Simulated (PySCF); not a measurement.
**BOF (fluoro(oxo)borane): SVWN5/STO-3G**

What is the vertical singlet–triplet gap of BOF (fluoro(oxo)borane) at SVWN5/STO-3G? Input form: a Python script.

The results are computed with PySCF 2.14.0.

11 further runs of the same task are left out: 5 that didn't finish, 6 set aside as unsound or not needed.

### Step 1. Starting point

BOF: 3 atoms, total charge 0, spin state singlet. SMILES: `O=BF`. The shape is that of a PBE0-D4/def2-TZVP optimisation.

Bond lengths: O1–B2 1.206 Å, B2–F3 1.282 Å. Angles: O1–B2–F3 180.0°.

### Step 2. A single-point energy at SVWN5/STO-3G

Contents of job.py:

```python
from pyscf import gto, dft

molecule = gto.Mole()
molecule.atom = '''
O      1.857790    -1.067884     0.906880
B      0.038361    -0.021921     0.018708
F     -1.896151     1.089994    -0.925588
'''
molecule.unit = 'bohr'
molecule.max_memory = 1860
molecule.basis = 'sto-3g'
molecule.spin = 0
molecule.verbose = 3
molecule.build()

mf = dft.RKS(molecule)
mf.xc = 'svwn'
mf.conv_tol = 1e-10
mf.grids.level = 5
mf.kernel()
if not mf.converged:
    mf = mf.newton().run(mf.mo_coeff, mf.mo_occ)

e_final = mf.e_tot
print('E(%s) = %.9f' % ('SVWN5', e_final))
```

Command:

```bash
$ OMP_NUM_THREADS=1 python job.py
```

The program printed:

```text
converged SCF energy = -195.737191166771
E(SVWN5) = -195.737191167
```

Wall time 1.9 s (1 thread of Intel Xeon Platinum 8259CL at 2.50GHz (Skylake/Cascade Lake), shared host); peak memory 0.13 GiB.

### Step 3. The triplet at the same level

Contents of calc.py:

```python
from pyscf import gto, dft

mol = gto.M(
    atom='O 0.983100 -0.565100 0.479900; B 0.020300 -0.011600 0.009900; F -1.003400 0.576800 -0.489800',
    max_memory=1860,
    basis='sto-3g',
    verbose=3,
    spin=2,
)

mf = dft.UKS(mol)
mf.xc = 'svwn'
mf.grids.level = 5
mf.conv_tol = 1e-10
mf.kernel()
if not mf.converged:
    mf = mf.newton().run(mf.mo_coeff, mf.mo_occ)

etot = mf.e_tot
print('Final energy', etot)
```

Command:

```bash
$ OMP_NUM_THREADS=1 python calc.py
```

The program printed:

```text
WARN: HOMO 0.0573419885340739 >= LUMO -0.373152600446863

WARN: HOMO 0.140763283516892 >= LUMO -0.0955990496856853

WARN: HOMO 0.139184326873548 >= LUMO -0.148533748405285

WARN: HOMO 0.146335110037767 >= LUMO -0.154733627046292

WARN: HOMO 0.145213173423487 >= LUMO -0.167844437411979

WARN: HOMO 0.138153584997243 >= LUMO -0.163666881569244

WARN: HOMO 0.137159320923682 >= LUMO -0.164100600417726

WARN: HOMO 0.135117977430531 >= LUMO -0.164629872262827

WARN: HOMO 0.135845664644255 >= LUMO -0.16452192171973

WARN: HOMO 0.135773057659749 >= LUMO -0.164528392710228

WARN: HOMO 0.135774079231751 >= LUMO -0.164531682230281

WARN: HOMO 0.135773928061334 >= LUMO -0.164532269665493

WARN: HOMO 0.135773400018997 >= LUMO -0.164532360575321

WARN: HOMO 0.135773409679504 >= LUMO -0.164532370875788

converged SCF energy = -195.422813322495  <S^2> = 2.0007766  2S+1 = 3.0005177
Final energy -195.42281332249536
```

Wall time 2.9 s (1 thread of Intel Xeon Platinum 8259CL at 2.50GHz (Skylake/Cascade Lake), shared host); peak memory 0.14 GiB.

### Step 4. Results

At SVWN5/STO-3G:

| quantity | value |
| --- | --- |
| singlet: total energy | -195.73719 Eh |
| singlet: dipole moment | 1.57 D |
| singlet: HOMO energy | -4.82 eV |
| singlet: LUMO energy | 4.32 eV |
| singlet: HOMO–LUMO gap | 9.14 eV |
| triplet: total energy | -195.42281 Eh |
| triplet: dipole moment | 0.90 D |
| triplet: ⟨S²⟩ | 2.001 |
| vertical energy of the triplet above the singlet | 8.555 eV |

At this shape the triplet lies 8.55 eV (825 kJ/mol) above the singlet. In a minimal basis such a difference can be off by several eV, whatever the method.
